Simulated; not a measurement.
## Molecular dynamics, step by step

CH₆NO₂ (SMILES [NH4+].OC=O) (charge +1), singlet, PBE0-D4/def2-SVP. Settings (timestep in fs, temperature in K; T counts 24 degrees of freedom):

```yaml
hamiltonian: {xc: pbe0, dispersion: d4}
md: {n_steps: 80, timestep: 1.0, temperature: 1000, ensemble: nvt_nose_hoover, seed: 921, initial_velocities: maxwell_boltzmann}
```

Start (the SMILES describes the start alone):

```xyz
10
angstrom
N 0.1905 0.2010 -1.7792
H 0.6058 1.0980 -2.0356
H 0.2286 0.0737 -0.7336
H 0.7066 -0.5501 -2.2400
H -0.7785 0.1808 -2.1004
O 0.3520 -0.1315 0.9501
C -0.5985 -0.1997 1.9484
O -0.3183 -0.3472 3.0829
H 1.2155 -0.2272 1.3867
H -1.6038 -0.0978 1.5206
```

```
step  time (fs)  potential energy less the start (meV)  kinetic energy (meV)  T (K)
   0       0.00                                    0.0                1034.1   1000
   5       5.00                                  353.1                 696.7    674
  10      10.00                                  368.9                 682.4    660
  15      15.00                                  525.9                 534.4    517
  20      20.00                                  581.2                 497.7    481
  25      25.00                                  576.9                 502.3    486
  30      30.00                                  540.9                 557.0    539
  35      35.00                                  621.9                 476.0    460
  40      40.00                                  584.7                 521.0    504
  45      45.00                                  490.4                 632.4    612
  50      50.00                                  268.8                 850.8    823
  55      55.00                                  582.4                 565.0    546
  60      60.00                                  458.6                 694.9    672
  65      65.00                                  472.9                 689.8    667
  70      70.00                                  445.9                 736.6    712
  75      75.00                                  369.1                 822.7    796
  80      80.00                                  429.4                 801.4    775
```

Step 40, positions (Å) and forces (eV/Å):

```csv
atom,x,y,z,Fx,Fy,Fz
N1,0.137,0.235,-1.696,-2.249,-2.989,-1.690
H2,1.044,0.408,-2.014,2.555,0.177,-0.679
H3,0.144,0.153,-0.665,0.097,-0.447,0.888
H4,-0.245,-0.647,-2.257,0.888,2.137,1.742
H5,-0.377,1.036,-1.988,-1.120,1.116,-0.292
O6,0.424,-0.125,0.988,-0.024,-0.366,-0.865
C7,-0.581,-0.443,1.862,3.333,1.051,3.465
O8,-0.361,-0.163,3.017,-1.517,-0.610,-1.390
H9,1.212,0.030,1.564,-0.542,0.310,-0.419
H10,-1.330,-1.092,1.471,-1.421,-0.381,-0.759
```

Step 45, positions (Å) and forces (eV/Å):

| atom | x | y | z | Fx | Fy | Fz |
| --- | --- | --- | --- | --- | --- | --- |
| N1 | 0.130 | 0.235 | -1.698 | 4.110 | 4.350 | 0.681 |
| H2 | 1.092 | 0.353 | -2.202 | -1.844 | -0.731 | 1.056 |
| H3 | 0.321 | 0.057 | -0.625 | -0.444 | 0.488 | -0.793 |
| H4 | -0.340 | -0.513 | -2.070 | -1.880 | -2.643 | -1.611 |
| H5 | -0.316 | 1.172 | -1.934 | 0.029 | -1.458 | 0.733 |
| O6 | 0.419 | -0.135 | 0.977 | 1.015 | 0.126 | -0.159 |
| C7 | -0.549 | -0.462 | 1.897 | -0.370 | -1.668 | -2.107 |
| O8 | -0.384 | -0.151 | 3.000 | -0.396 | 0.531 | 2.671 |
| H9 | 1.199 | 0.171 | 1.533 | -1.025 | -0.159 | -0.826 |
| H10 | -1.362 | -1.159 | 1.459 | 0.805 | 1.163 | 0.355 |

Step 65, positions (Å) and forces (eV/Å):

```tsv
atom	x	y	z	Fx	Fy	Fz
N1	0.150	0.259	-1.691	1.983	1.475	-1.875
H2	0.678	0.073	-2.570	-0.176	-0.627	0.583
H3	0.588	-0.118	-0.835	0.177	0.008	0.609
H4	-0.753	-0.146	-1.760	-1.636	-0.336	-0.220
H5	0.145	1.300	-1.720	-0.526	-0.546	0.692
O6	0.438	-0.170	0.912	0.614	2.356	2.031
C7	-0.459	-0.523	1.954	0.094	-1.977	-3.273
O8	-0.483	-0.113	3.032	0.374	1.428	1.971
H9	0.967	0.641	1.270	-0.964	-1.954	-0.614
H10	-1.109	-1.331	1.536	0.060	0.175	0.095
```

Last step (80):

```json
{"atom": "N1", "x (Å)": "0.1406", "y (Å)": "0.2687", "z (Å)": "-1.7349"}
{"atom": "H2", "x (Å)": "0.4337", "y (Å)": "-0.2065", "z (Å)": "-2.6631"}
{"atom": "H3", "x (Å)": "0.3723", "y (Å)": "-0.2486", "z (Å)": "-0.8060"}
{"atom": "H4", "x (Å)": "-0.8908", "y (Å)": "0.3528", "z (Å)": "-1.6641"}
{"atom": "H5", "x (Å)": "0.5481", "y (Å)": "1.2522", "z (Å)": "-1.6362"}
{"atom": "O6", "x (Å)": "0.4250", "y (Å)": "-0.1320", "z (Å)": "0.9814"}
{"atom": "C7", "x (Å)": "-0.3983", "y (Å)": "-0.6141", "z (Å)": "1.9613"}
{"atom": "O8", "x (Å)": "-0.5104", "y (Å)": "-0.0673", "z (Å)": "2.9702"}
{"atom": "H9", "x (Å)": "0.9916", "y (Å)": "0.4997", "z (Å)": "1.4881"}
{"atom": "H10", "x (Å)": "-0.8807", "y (Å)": "-1.6102", "z (Å)": "1.6024"}
```

The run took about 54 s on 4 CPU threads of an Intel Xeon Platinum 8375C (shared host).
